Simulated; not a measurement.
Input file for the program: R-CCSD(T)/aug-cc-pVDZ on CH4O (SMILES CO) with ghost functions, monomers drawn apart or pushed together.

Input:
```yaml
crystal:
  periodic: [false, false, false]
  atoms:
    - {symbol: C, position_ang: [-0.63362762, 0.24077268, 0.05274140]}
    - {symbol: O, position_ang: [0.68303426, -0.15537351, 0.40825259]}
    - {symbol: H, position_ang: [-1.24813761, -0.60853692, -0.26510063]}
    - {symbol: H, position_ang: [-0.54117946, 0.93092368, -0.78458703]}
    - {symbol: H, position_ang: [-1.14282022, 0.75867897, 0.87304389]}
    - {symbol: H, position_ang: [0.62855758, -0.77085626, 1.14619712]}
basis:
  gaussian:
    orbitals: aug-cc-pVDZ
    ghost_atoms:
      - {symbol: C, position_ang: [-0.12401216, -0.76300701, 4.10054650]}
      - {symbol: C, position_ang: [0.14690643, 0.73541979, 4.20425153]}
      - {symbol: H, position_ang: [-0.49971667, -1.16957351, 5.04126668]}
      - {symbol: H, position_ang: [0.78607109, -1.31567373, 3.85321776]}
      - {symbol: H, position_ang: [-0.87436362, -0.98222300, 3.33654771]}
      - {symbol: H, position_ang: [-0.76429821, 1.28503718, 4.44763376]}
      - {symbol: H, position_ang: [0.53813539, 1.13174676, 3.26612401]}
      - {symbol: H, position_ang: [0.87919775, 0.94899895, 4.98485202]}
magnetization: {spin_polarized: false}
correlation: {method: ccsd_t, electrons: outside_noble_gas}
scf: {lower_state_search: off}
```

The head of its log:

```
WARN dft: RAYON_NUM_THREADS=1 ignored (pool sized by the plan → 1); use --threads N
Functional definition: HF
these checks for a lower state are left out or cut short: stability, starts, cluster_reference, orbital_swaps, neighbouring_geometries, increment
integrals: 0.65 GiB planned
1542 factors; integrals over basis functions are off by at most 9.5e-4 eV
mean field: 0.45 GiB planned
mean field evaluation 1: about -3129.0781 eV, gradient 3.0e1 eV
mean field evaluation 2: about -3129.0783 eV, gradient 3.0e1 eV
mean field evaluation 4: about -3130.9676 eV, gradient 2.7e0 eV
mean field evaluation 8: about -3130.9890 eV, gradient 1.0e-4 eV
mean field -3130.98895598 eV, -115.0617218716 hartree, gradient 1.1e-6 eV, S^2 0.000000; 0 other end points of the search recorded, 0 dependent functions left out
2 core orbitals not correlated
reference -3130.98895598 eV, -115.0617218716 hartree; 7, 7 occupied and 173, 173 virtual orbitals, 1542 factors
```

Question: Predict the final total energy.

Answer: -115.4562 hartree (reference determinant -115.0617, T1 diagnostic 0.011).
